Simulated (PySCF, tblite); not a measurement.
**C₁₂H₉F₃O, a complex of two parts: infrared bands, NMR shifts and interaction energy**

Aim: the infrared bands, NMR shifts and interaction energy of `Fc1cc(F)cc(F)c1` with `Oc1ccccc1`.

Computed with tblite 0.8.0 and PySCF 2.14.0; each step states its level. No surroundings beyond the atoms listed, unless a continuum is named. Atoms count from 0, parts from 1.

### Step 1. The system as given

25 atoms, charge 0, multiplicity 1; geometry: rigid parts in contact. Parts: 1 = atoms 0–11, `Fc1cc(F)cc(F)c1`, charge 0; 2 = atoms 12–24, `Oc1ccccc1`, charge 0.

### Step 2. Docking the parts with GFN2-xTB

The job: settings as JSON, then the geometry in Å.

```
{"job": {"kind": "dock", "xc": "GFN2-xTB", "basis": "xTB"}, "charge": 0, "multiplicity": 1, "parts": [{"atoms": "0-11", "charge": 0, "multiplicity": 1}, {"atoms": "12-24", "charge": 0, "multiplicity": 1}]}
F     -0.577424     2.642289    -0.103858
C     -0.291401     1.333882    -0.053388
C     -1.334360     0.425398    -0.009787
C     -1.010479    -0.918962     0.043858
F     -2.001732    -1.820087     0.086937
C      0.298783    -1.367368     0.055274
C      1.302105    -0.415188     0.009121
F      2.579151    -0.822171     0.018982
C      1.035744     0.941756    -0.046352
H     -2.360591     0.752692    -0.017019
H      0.528555    -2.418996     0.098698
H      1.831648     1.666753    -0.082467
O      1.184134    -2.159479     3.668329
C      1.184647    -3.027532     2.619575
C      2.311392    -3.233595     1.832874
C      2.264213    -4.128288     0.778469
C      1.098743    -4.820216     0.501246
C     -0.024925    -4.612506     1.285115
C      0.012211    -3.723481     2.341232
H      2.052009    -1.746177     3.750500
H      3.223739    -2.692027     2.048953
H      3.144579    -4.283575     0.172210
H      1.065856    -5.517743    -0.321817
H     -0.937865    -5.148670     1.072353
H     -0.851934    -3.551729     2.963187
```

With the program's defaults for keys left out, this is: GFN2-xTB search for minima from random contacts, gas phase.

Command:

```console
$ OMP_NUM_THREADS=1 python cluster_run.py task.json out
```

This one command runs all jobs of the session in turn.

Log:

```text
step      E/eV     max force
  0   -1320.37569    0.154
  1   -1320.37686    0.122
  2   -1320.37793    0.102
  3   -1320.38066    0.142
  4   -1320.38240    0.154
  5   -1320.38432    0.113
  6   -1320.38589    0.093
  7   -1320.38751    0.088
  8   -1320.38877    0.088
  9   -1320.38982    0.065
 10   -1320.39093    0.079
 11   -1320.39242    0.101
 12   -1320.39415    0.112
 13   -1320.39570    0.089
 14   -1320.39701    0.082
 15   -1320.39841    0.086
 16   -1320.39995    0.097
 17   -1320.40117    0.071
 18   -1320.40186    0.061
 19   -1320.40234    0.052
 20   -1320.40295    0.060
 21   -1320.40385    0.088
 22   -1320.40499    0.073
 23   -1320.40615    0.071
 24   -1320.40718    0.065
 25   -1320.40805    0.065
 26   -1320.40871    0.058
 27   -1320.40917    0.046
 28   -1320.40956    0.049
 29   -1320.40994    0.040
 30   -1320.41022    0.029
 31   -1320.41037    0.019
 32   -1320.41044    0.018
 33   -1320.41051    0.020
 34   -1320.41059    0.021
 35   -1320.41067    0.021
 36   -1320.41074    0.020
 37   -1320.41082    0.021
 38   -1320.41092    0.025
 39   -1320.41103    0.023
 40   -1320.41113    0.021
 41   -1320.41123    0.022
 42   -1320.41134    0.022
 43   -1320.41144    0.020
 44   -1320.41152    0.021
 45   -1320.41161    0.018
 46   -1320.41169    0.026
 47   -1320.41178    0.025
 48   -1320.41184    0.016
 49   -1320.41189    0.016
 50   -1320.41194    0.018
 51   -1320.41202    0.028
 52   -1320.41213    0.032
 53   -1320.41226    0.028
 54   -1320.41239    0.023
 55   -1320.41255    0.032
 56   -1320.41273    0.040
 57   -1320.41295    0.043
 58   -1320.41321    0.038
 59   -1320.41361    0.045
 60   -1320.41424    0.069
 61   -1320.41518    0.084
 62   -1320.41645    0.082
 63   -1320.41802    0.085
 64   -1320.42011    0.122
 65   -1320.42301    0.144
 66   -1320.42451    0.183
 67   -1320.42467    0.203
 68   -1320.42989    0.083
 69   -1320.43113    0.070
 70   -1320.43303    0.100
 71   -1320.43462    0.118
 72   -1320.43771    0.140
 73   -1320.44131    0.134
 74   -1320.44270    0.195
 75   -1320.44634    0.115
 76   -1320.44801    0.091
 77   -1320.45022    0.139
 78   -1320.45150    0.122
 79   -1320.45344    0.103
 80   -1320.45562    0.087
 81   -1320.45679    0.074
 82   -1320.45780    0.088
 83   -1320.45887    0.066
 84   -1320.45975    0.061
 85   -1320.46038    0.049
 86   -1320.46123    0.056
 87   -1320.46208    0.067
 88   -1320.46279    0.064
 89   -1320.46342    0.049
 90   -1320.46396    0.050
 91   -1320.46446    0.055
 92   -1320.46491    0.043
 93   -1320.46534    0.035
 94   -1320.46563    0.032
 95   -1320.46591    0.033
 96   -1320.46613    0.035
 97   -1320.46634    0.031
 98   -1320.46654    0.034
 99   -1320.46671    0.027
100   -1320.46685    0.024
101   -1320.46695    0.019
102   -1320.46701    0.012

distinct minima (kcal/mol above the one taken): 0.00 0.20 2.37 3.35
by PBE0-D3(BJ)/def2-SVP single points: 0.00 0.32 2.05 2.34
binding energy -5.334 kcal/mol
```

Relaxation path:

```csv
step,energy from step 0 (eV),largest force (eV/Å)
0,0.0000,0.1551
4,-0.0067,0.1539
8,-0.0131,0.0877
12,-0.0185,0.1121
16,-0.0243,0.0965
20,-0.0273,0.0604
24,-0.0315,0.0656
28,-0.0339,0.0494
32,-0.0348,0.0181
36,-0.0350,0.0197
40,-0.0354,0.0208
44,-0.0358,0.0209
48,-0.0361,0.0157
52,-0.0364,0.0319
56,-0.0370,0.0403
60,-0.0385,0.0686
64,-0.0444,0.1227
68,-0.0542,0.0831
72,-0.0620,0.1397
76,-0.0723,0.0913
80,-0.0799,0.0868
84,-0.0841,0.0605
88,-0.0871,0.0639
92,-0.0892,0.0430
96,-0.0904,0.0349
100,-0.0912,0.0240
102,-0.0913,0.0124
```

Distances of close pairs at the start and the end, largest changes first:

```csv
bond,before (Å),after (Å),change (Å)
C6–F7,1.340,1.343,+0.003
O12–C13,1.361,1.363,+0.002
C14–H20,1.083,1.082,-0.001
C13–C14,1.390,1.389,-0.001
C5–C6,1.384,1.383,-0.001
C6–C8,1.384,1.383,-0.001
C1–C8,1.384,1.383,-0.001
O12–H19,0.965,0.965,+0.001
```

Contacts between the parts in the structure taken on (a selection, picked against the atoms' radii; other short pairs can be missing):

```csv
atoms,distance (Å),kind (by distance and angle),angle (°)
C5···C18,3.17,inside the van der Waals sum,–
```

Minima and a leading contact of each: 0.00 kcal/mol, C5···C18 3.17 Å (inside the van der Waals sum); 0.20 kcal/mol, C1···C15 3.30 Å (inside the van der Waals sum); 2.37 kcal/mol, C1···H24 2.64 Å (inside the van der Waals sum); 3.35 kcal/mol, C8···H23 2.77 Å (inside the van der Waals sum).

### Step 3. Infrared spectrum: GFN2-xTB

The job: settings as JSON, then the geometry in Å.

```
{"job": {"kind": "ir", "xc": "GFN2-xTB", "basis": "xTB"}, "charge": 0, "multiplicity": 1, "parts": [{"atoms": "0-11", "charge": 0, "multiplicity": 1}, {"atoms": "12-24", "charge": 0, "multiplicity": 1}]}
F     -0.778301     2.143461     1.270669
C     -0.417913     1.001338     0.668501
C     -1.404666     0.147943     0.207548
C     -1.001689    -1.020304    -0.414723
F     -1.938997    -1.866661    -0.865492
C      0.331224    -1.349412    -0.586136
C      1.274291    -0.460216    -0.103580
F      2.576539    -0.759168    -0.241307
C      0.929267     0.722391     0.525255
H     -2.448604     0.383217     0.330729
H      0.622244    -2.270862    -1.061696
H      1.678881     1.399917     0.898396
O      1.387076    -1.409518     2.886452
C      1.300366    -2.609774     2.246639
C      2.427704    -3.297385     1.816926
C      2.289715    -4.501837     1.150410
C      1.032286    -5.025884     0.907953
C     -0.091911    -4.342742     1.344507
C      0.035793    -3.140320     2.012265
H      2.315695    -1.170114     2.997344
H      3.410777    -2.884960     2.000139
H      3.172251    -5.028929     0.819515
H      0.927493    -5.963715     0.383724
H     -1.075594    -4.746967     1.158836
H     -0.827126    -2.594516     2.359350
```

With the program's defaults for keys left out, this is: GFN2-xTB harmonic vibrations, gas phase.

Log:

```text
mode    cm-1     km/mol
  1     -11.7      0.16
  2       6.1      0.07
  3      17.7      0.21
  4      29.2      0.12
  5      48.4      0.66
  6      74.1      0.09
  7     205.6     13.55
  8     221.8      0.04
  9     233.5      0.23
 10     238.5      0.32
 11     304.9      6.46
 12     305.3      5.88
 13     375.1     12.42
 14     382.4      8.48
 15     439.3    160.68
 16     464.8      6.81
 17     465.5      6.44
 18     483.7      5.99
 19     500.4      1.08
 20     508.8      0.00
 21     561.0      0.03
 22     562.0      0.15
 23     569.3      0.01
 24     592.5      0.19
 25     630.5      1.01
 26     656.9      0.53
 27     760.1     50.42
 28     821.5     45.20
 29     823.2     79.56
 30     866.0      0.22
 31     868.8      0.49
 32     869.7      0.06
 33     885.1      2.04
 34     922.8      0.18
 35     928.1      0.07
 36     987.5      4.02
 37     992.3      0.41
 38    1003.7    100.17
 39    1005.8    113.61
 40    1077.3      0.35
 41    1108.2      9.92
 42    1109.7     73.64
 43    1110.2     86.97
 44    1150.0    133.17
 45    1179.0      0.34
 46    1182.8      0.05
 47    1187.9      6.56
 48    1265.1    113.67
 49    1292.7     36.56
 50    1330.7      0.05
 51    1336.2     16.68
 52    1338.6      0.37
 53    1451.4     42.05
 54    1453.7     70.09
 55    1454.5     56.32
 56    1479.7     63.85
 57    1597.1      6.07
 58    1598.0    130.35
 59    1598.4    151.22
 60    1607.3     85.20
 61    3064.0     25.71
 62    3082.1      6.76
 63    3087.9     41.15
 64    3097.5     56.05
 65    3109.1     19.69
 66    3132.1      0.01
 67    3132.5      0.04
 68    3135.1      0.02
 69    3510.9     22.83
```

The strongest bands and the atoms that carry them:

```csv
cm⁻¹,km/mol,atoms
439,160.7,H19 82 %
1006,113.6,"C2 19 %, C8 16 %, F0 14 %, H9 12 %"
1150,133.2,"H19 59 %, H24 15 %"
1265,113.7,"C13 40 %, O12 14 %, H23 14 %"
1598,130.3,"C5 26 %, C1 24 %, C6 11 %, C3 11 %"
1598,151.2,"C2 19 %, C6 18 %, C8 17 %, C3 16 %"
```

Strongest bands of the parts alone (cm⁻¹, km/mol): part 1: 1006 (117), 1597 (169), 1597 (169); part 2: 432 (149), 1148 (141), 1267 (137).

On forming the cluster at 298.15 K and 1 atm (harmonic, kcal/mol): zero-point energy +0.31, all enthalpy terms beyond the electronic energy +0.64, −TΔS +11.01. 1 imaginary mode is left out of these sums, so they are rough.

### Step 4. Shielding tensors: PBE0/pcSseg-1

The job, as its differences from that of step 3:

```diff
@@ -1,2 +1,2 @@
-{"job": {"kind": "ir", "xc": "GFN2-xTB", "basis": "xTB"}, "charge": 0, "multiplicity": 1, "parts": [{"atoms": "0-11", "charge": 0, "multiplicity": 1}, {"atoms": "12-24", "charge": 0, "multiplicity": 1}]}
+{"job": {"kind": "nmr", "xc": "PBE0", "basis": "pcSseg-1"}, "charge": 0, "multiplicity": 1, "parts": [{"atoms": "0-11", "charge": 0, "multiplicity": 1}, {"atoms": "12-24", "charge": 0, "multiplicity": 1}]}
 F     -0.778301     2.143461     1.270669
```

Method: GIAO PBE0/pcSseg-1 NMR shielding, non-relativistic, gas phase.

Log:

```text
coarse grid: 22960 points
cycle   1  E = -836.1526980046  dE =  3.066e+00  |g| = 9.273e-01  |ddm| = 5.028e+00
cycle   2  E = -836.0599705657  dE =  9.273e-02  |g| = 1.219e+00  |ddm| = 1.769e+00
cycle   3  E = -836.3088881974  dE = -2.489e-01  |g| = 1.337e-01  |ddm| = 1.029e+00
cycle   4  E = -836.3120754811  dE = -3.187e-03  |g| = 5.176e-02  |ddm| = 1.468e-01
cycle   5  E = -836.3126457286  dE = -5.702e-04  |g| = 1.387e-02  |ddm| = 5.956e-02
cycle   6  E = -836.3126857745  dE = -4.005e-05  |g| = 5.210e-03  |ddm| = 1.638e-02
cycle   7  E = -836.3126921700  dE = -6.395e-06  |g| = 1.815e-03  |ddm| = 6.258e-03
final grid: 228864 points
cycle   8  E = -836.4350884296  dE = -7.127e-05  |g| = 1.317e-02  |ddm| = 6.465e-02
cycle   9  E = -836.4350437603  dE =  4.467e-05  |g| = 2.043e-02  |ddm| = 2.879e-02
cycle  10  E = -836.4351250000  dE = -8.124e-05  |g| = 1.658e-03  |ddm| = 1.796e-02
cycle  11  E = -836.4351255889  dE = -5.889e-07  |g| = 5.069e-04  |ddm| = 2.065e-03
cycle  12  E = -836.4351256419  dE = -5.299e-08  |g| = 2.503e-04  |ddm| = 7.248e-04
cycle  13  E = -836.4351256574  dE = -1.553e-08  |g| = 3.784e-05  |ddm| = 2.609e-04
cycle  14  E = -836.4351256577  dE = -3.281e-10  |g| = 1.187e-05  |ddm| = 4.533e-05
converged SCF energy = -836.4351256577

GIAO shielding tensors (ppm)
atom      isotropic    diamagn.    paramagn.     s11        s22        s33       span
  0 F      282.415     480.020    -197.605    197.219    288.545    361.481    164.263
  1 C       13.775     256.812    -243.038    -70.584     25.968     85.940    156.525
  2 C       81.510     260.780    -179.270     19.511     64.397    160.623    141.111
  3 C       14.156     259.600    -245.443    -72.169     27.421     87.217    159.386
  4 F      282.087     482.251    -200.164    197.093    286.601    362.568    165.475
  5 C       78.615     263.503    -184.888     12.819     57.426    165.599    152.780
  6 C       14.361     261.242    -246.881    -71.648     26.533     88.198    159.846
  7 F      281.993     484.250    -202.258    195.744    287.376    362.858    167.114
  8 C       79.551     261.273    -181.723     15.568     62.206    160.879    145.311
  9 H       24.898      32.272      -7.374     21.178     26.212     27.305      6.127
 10 H       26.286      36.062      -9.776     24.394     26.109     28.357      3.963
 11 H       24.983      33.676      -8.693     21.612     25.552     27.786      6.174
 12 O      202.909     395.276    -192.367    146.133    219.686    242.908     96.775
 13 C       23.731     249.374    -225.643    -69.762     14.234    126.721    196.483
 14 C       67.365     256.519    -189.153    -20.332     62.444    159.984    180.316
 15 C       52.344     252.528    -200.184    -56.611     37.620    176.024    232.636
 16 C       61.859     253.309    -191.450    -43.869     48.909    180.537    224.406
 17 C       51.570     251.291    -199.721    -59.341     35.881    178.171    237.512
 18 C       64.485     251.682    -187.197    -25.411     45.361    173.505    198.915
 19 H       27.845      33.245      -5.401     22.179     25.555     35.800     13.621
 20 H       25.048      31.233      -6.185     21.947     24.759     28.439      6.492
 21 H       24.227      26.826      -2.600     20.834     24.973     26.873      6.040
 22 H       24.555      27.288      -2.733     21.279     25.792     26.594      5.315
 23 H       24.178      29.783      -5.605     21.254     24.241     27.039      5.785
 24 H       25.271      32.933      -7.662     23.341     24.581     27.891      4.550

== part 1 alone, relaxed ==
coarse grid: 11640 points
cycle   1  E = -529.1970684520  dE =  1.733e+00  |g| = 7.176e-01  |ddm| = 3.470e+00
cycle   2  E = -529.1344400466  dE =  6.263e-02  |g| = 9.761e-01  |ddm| = 1.322e+00
cycle   3  E = -529.2838682190  dE = -1.494e-01  |g| = 9.620e-02  |ddm| = 8.085e-01
cycle   4  E = -529.2853794094  dE = -1.511e-03  |g| = 3.955e-02  |ddm| = 9.243e-02
cycle   5  E = -529.2856957607  dE = -3.164e-04  |g| = 9.647e-03  |ddm| = 4.012e-02
cycle   6  E = -529.2857153350  dE = -1.957e-05  |g| = 1.765e-03  |ddm| = 7.990e-03
cycle   7  E = -529.2857159749  dE = -6.399e-07  |g| = 1.820e-04  |ddm| = 1.410e-03
final grid: 118176 points
cycle   8  E = -529.3560630777  dE = -3.856e-05  |g| = 7.322e-03  |ddm| = 4.111e-02
cycle   9  E = -529.3560520124  dE =  1.107e-05  |g| = 1.123e-02  |ddm| = 1.531e-02
cycle  10  E = -529.3560745466  dE = -2.253e-05  |g| = 9.882e-04  |ddm| = 9.321e-03
cycle  11  E = -529.3560747243  dE = -1.777e-07  |g| = 1.481e-04  |ddm| = 9.154e-04
cycle  12  E = -529.3560747277  dE = -3.377e-09  |g| = 4.415e-05  |ddm| = 1.272e-04
cycle  13  E = -529.3560747280  dE = -3.442e-10  |g| = 2.222e-05  |ddm| = 4.995e-05
converged SCF energy = -529.3560747280

GIAO shielding tensors (ppm)
atom      isotropic    diamagn.    paramagn.     s11        s22        s33       span
  0 F      279.865     477.709    -197.844    193.280    284.736    361.579    168.299
  1 C       13.151     253.830    -240.679    -71.845     25.817     85.480    157.325
  2 C       81.160     257.015    -175.855     19.161     64.121    160.199    141.039
  3 C       13.149     253.822    -240.673    -71.804     25.786     85.465    157.269
  4 F      279.857     477.705    -197.848    193.231    284.739    361.602    168.371
  5 C       81.155     257.012    -175.857     19.188     64.083    160.193    141.005
  6 C       13.146     253.814    -240.668    -71.775     25.759     85.453    157.228
  7 F      279.851     477.701    -197.850    193.189    284.725    361.639    168.450
  8 C       81.162     257.015    -175.853     19.180     64.103    160.202    141.022
  9 H       24.836      29.584      -4.748     21.185     25.841     27.482      6.298
 10 H       24.834      29.575      -4.741     21.182     25.843     27.477      6.295
 11 H       24.836      29.581      -4.745     21.184     25.843     27.480      6.296

== part 2 alone, relaxed ==
coarse grid: 11328 points
cycle   1  E = -306.9527294768  dE =  1.306e+00  |g| = 5.974e-01  |ddm| = 3.544e+00
cycle   2  E = -306.9203596119  dE =  3.237e-02  |g| = 7.524e-01  |ddm| = 1.197e+00
cycle   3  E = -307.0243359956  dE = -1.040e-01  |g| = 9.438e-02  |ddm| = 6.580e-01
cycle   4  E = -307.0261065525  dE = -1.771e-03  |g| = 3.134e-02  |ddm| = 9.954e-02
cycle   5  E = -307.0263308486  dE = -2.243e-04  |g| = 8.112e-03  |ddm| = 3.614e-02
cycle   6  E = -307.0263444051  dE = -1.356e-05  |g| = 3.979e-03  |ddm| = 1.106e-02
cycle   7  E = -307.0263485688  dE = -4.164e-06  |g| = 6.507e-04  |ddm| = 3.894e-03
final grid: 110688 points
cycle   8  E = -307.0773564252  dE = -2.736e-05  |g| = 9.463e-03  |ddm| = 3.676e-02
cycle   9  E = -307.0773371712  dE =  1.925e-05  |g| = 1.379e-02  |ddm| = 1.956e-02
cycle  10  E = -307.0773758693  dE = -3.870e-05  |g| = 1.341e-03  |ddm| = 1.192e-02
cycle  11  E = -307.0773762523  dE = -3.830e-07  |g| = 2.361e-04  |ddm| = 1.399e-03
cycle  12  E = -307.0773762608  dE = -8.534e-09  |g| = 1.361e-04  |ddm| = 3.256e-04
cycle  13  E = -307.0773762659  dE = -5.065e-09  |g| = 2.549e-05  |ddm| = 1.469e-04
cycle  14  E = -307.0773762660  dE = -1.585e-10  |g| = 4.864e-06  |ddm| = 2.624e-05
converged SCF energy = -307.0773762660

GIAO shielding tensors (ppm)
atom      isotropic    diamagn.    paramagn.     s11        s22        s33       span
  0 O      209.541     388.073    -178.532    162.811    215.864    249.948     87.137
  1 C       23.125     254.295    -231.170    -68.703     15.203    122.875    191.578
  2 C       69.272     256.929    -187.657    -16.736     66.585    157.968    174.704
  3 C       52.126     253.493    -201.367    -57.725     38.613    175.490    233.215
  4 C       62.109     253.422    -191.314    -43.951     50.172    180.104    224.055
  5 C       51.153     253.182    -202.029    -59.402     36.391    176.471    235.873
  6 C       67.144     252.075    -184.930    -19.739     51.779    169.393    189.133
  7 H       27.499      31.738      -4.239     19.790     26.300     36.407     16.618
  8 H       24.995      32.246      -7.251     21.477     25.216     28.292      6.815
  9 H       24.243      30.601      -6.358     20.995     24.731     27.003      6.008
 10 H       24.604      30.541      -5.937     21.455     25.422     26.935      5.480
 11 H       24.122      30.282      -6.160     20.961     24.573     26.833      5.871
 12 H       24.530      30.310      -5.780     20.950     24.791     27.850      6.900
```

It took 2.9 min on 1 thread of Arm Neoverse V1, shared host; peak memory 1.8 GiB.

The references, computed at this level on geometries of the same kind, shield at (ppm): ¹H TMS 31.72, ¹³C TMS 186.9, ¹⁹F CFCl3 170.9, ¹⁷O H2O 336.1. Their shielding less the atom's gives the shift. The references are single molecules in the gas phase, so shifts against H2O, NH3, PH3, H3PO4 or CFCl3 are not on the usual liquid scales and can be off by tens of ppm.

```csv
atoms,environment,σ (ppm),δ (ppm)
C1,"carbon bonded to 2 C, F",13.8,173.2
C3,"carbon bonded to 2 C, F",14.2,172.8
C6,"carbon bonded to 2 C, F",14.4,172.6
C13,"carbon bonded to 2 C, O",23.7,163.2
C17,"carbon bonded to 2 C, H",51.6,135.4
C15,"carbon bonded to 2 C, H",52.3,134.6
C16,"carbon bonded to 2 C, H",61.9,125.1
C18,"carbon bonded to 2 C, H",64.5,122.4
C14,"carbon bonded to 2 C, H",67.4,119.6
C5,"carbon bonded to 2 C, H",78.6,108.3
C8,"carbon bonded to 2 C, H",79.6,107.4
C2,"carbon bonded to 2 C, H",81.5,105.4
H23,hydrogen on a carbon bonded to 2 C,24.18,7.54
H21,hydrogen on a carbon bonded to 2 C,24.23,7.49
H22,hydrogen on a carbon bonded to 2 C,24.55,7.16
H9,hydrogen on a carbon bonded to 2 C,24.90,6.82
H11,hydrogen on a carbon bonded to 2 C,24.98,6.73
H20,hydrogen on a carbon bonded to 2 C,25.05,6.67
H24,hydrogen on a carbon bonded to 2 C,25.27,6.45
H10,hydrogen on a carbon bonded to 2 C,26.29,5.43
H19,hydrogen on an oxygen bonded to C,27.84,3.87
F7,fluorine bonded to C,282.0,-111.0
F4,fluorine bonded to C,282.1,-111.1
F0,fluorine bonded to C,282.4,-111.5
O12,"oxygen bonded to C, H",202.9,133.2
```

Charges from the same density, by scheme (e):

```csv
atoms,Mulliken,IAO,Hirshfeld,ESP fit
F0,-0.27,-0.26,-0.07,-0.21
C1,0.35,0.32,0.10,0.56
C2,-0.21,-0.25,-0.09,-0.59
C3,0.35,0.32,0.10,0.51
F4,-0.28,-0.26,-0.07,-0.19
C5,-0.19,-0.24,-0.09,-0.60
C6,0.33,0.32,0.10,0.49
F7,-0.28,-0.26,-0.07,-0.19
C8,-0.18,-0.24,-0.09,-0.60
O12,-0.39,-0.48,-0.18,-0.55
C13,0.14,0.21,0.07,0.36
C14,-0.11,-0.21,-0.08,-0.34
C15,-0.08,-0.14,-0.05,-0.07
C16,-0.10,-0.18,-0.06,-0.23
C17,-0.06,-0.14,-0.04,-0.08
C18,-0.10,-0.19,-0.07,-0.31
```

Mayer bond orders: F0–C1 0.88, C1–C2 1.40, C2–C3 1.41, C3–F4 0.87, C3–C5 1.40, C5–C6 1.42, C6–F7 0.85, C6–C8 1.41, C8–C1 1.41, O12–C13 1.03, C13–C14 1.38, C14–C15 1.44, C15–C16 1.44, C16–C17 1.42, C17–C18 1.46, C18–C13 1.40.

Ring of atoms C1, C2, C3, C5, C6, C8: NICS(0) -13.4, NICS(1) -11.2, NICS(1)zz -27.4 ppm (means of both faces).

Ring of atoms C13, C14, C15, C16, C17, C18: NICS(0) -9.7, NICS(1) -11.1, NICS(1)zz -29.2 ppm (means of both faces).

Against the parts alone, each relaxed by itself:

```csv
atom,σ alone (ppm),σ in the cluster,shift on binding (ppm)
O12,209.54,202.91,+6.63
C18,67.14,64.48,+2.66
F0,279.86,282.41,-2.55
C5,81.15,78.61,+2.54
F4,279.86,282.09,-2.23
H10,24.83,26.29,-1.45
H24,24.53,25.27,-0.74
H19,27.50,27.84,-0.35
H11,24.84,24.98,-0.15
```

(Part 1 of 2 ends here.)
